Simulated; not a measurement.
Compare A (`Cc1cccnc1`) with its isomer B (`Cc1ccccn1`).

Gas-phase electronic energies from the program, PBE0-D4/def2-TZVP geometries. CCSD(T)/CBS adds triple-zeta CCSD(T) − MP2 to the extrapolated MP2 energy (def2 sets, frozen cores). DFT in def2-TZVPP.

Problem. Which isomer does CCSD(T)/CBS put lower? Give the gap. (An estimate is asked.)

Solution. The calculation gave: B, by 7.6 kJ/mol.

Problem. Give E(B) − E(A) in kJ/mol with ωB97M-V, CCSD(T)/def2-SVP, B2PLYP, MP2/def2-TZVPP, PBE0-D4, HF/def2-TZVPP, CCSD(T)/def2-TZVPP. (Estimate.)

Solution. Computed: ωB97M-V -7.9, CCSD(T)/def2-SVP -6.4, B2PLYP -7.3, MP2/def2-TZVPP -5.6, PBE0-D4 -7.2, HF/def2-TZVPP -10.1, CCSD(T)/def2-TZVPP -6.9. None reverses the order clearly.

Problem. Does the order hold for the free energy at 298.15 K (harmonic terms from PBE0-D4)? (Best estimate.)

Solution. The calculation gave: Yes: G(B) − G(A) = -7.3 kJ/mol. Modes under 60 cm⁻¹, often nearly free rotors, make the harmonic entropy too high.

Largest T1 diagnostic: 0.012.

Leaving LDA and LC-ωPBE aside and taking each functional with its dispersion term where it has one, the values, not all of them listed here, spread over 1.9 kJ/mol, from BHLYP-D4 to revPBE-D4. In def2-TZVPP, CCSD(T) changes the Hartree–Fock value by +3.1 kJ/mol (the triples alone add +0.2 kJ/mol) and MP2 changes it by +4.5 kJ/mol.

Wall-clock times of runs on species here (14 atoms): CCSD(T)/def2-SVP single point (2 runs), 4 to 15 s each; revPBE-D4/def2-TZVPP single point (2 runs), 4.8 to 15 s each; wB97M-V/def2-TZVPP single point (2 runs), 9.5 to 24 s each; PBE0-D4/def2-TZVP relaxation (2 runs), 67 s to 3.8 min each. They ran on one NVIDIA H100 GPU, with 2 threads of AMD EPYC 7R13. The hosts and some GPUs were shared, and the program was a development build.
